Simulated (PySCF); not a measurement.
Here is a job for PySCF.
```python
from pyscf import gto, scf, dft

mol = gto.Mole()
mol.atom = '''
    C     0.731499   -0.113797   -0.005015
    C    -0.630670    0.141989   -0.000229
    H     1.474290    0.674387   -0.103893
    H     1.120563   -1.124509    0.090922
    H    -1.111799   -0.367680    0.866341
    H    -0.939722    1.181053   -0.100949
    H    -1.148307   -0.532400   -0.720954
'''
mol.basis = 'def2-svp'
mol.charge = 2
mol.spin = 3
mol.verbose = 4
mol.build()

mf = dft.UKS(mol)
mf.xc = 'camb3lyp'
mf.kernel()
```

### Question
Estimate the number of basis functions that PySCF with CAMB3LYP/def2-SVP returns for this input.

### Answer
53

### Question
Estimate the total energy that CAMB3LYP/def2-SVP returns for this input.

### Answer
-77.793897 Ha

### Question
Estimate the HOMO energy that CAMB3LYP/def2-SVP returns for this input.

### Answer
-23.68 eV

### Question
Estimate the Mulliken (on the basis functions themselves) charges in atom order that CAMB3LYP/def2-SVP returns for this input.

### Answer
C1 0.07, C2 0.16, H3 0.38, H4 0.36, H5 0.36, H6 0.33, H7 0.36

These values belong to the state on which the SCF converged, which isn't shown to be the lowest.
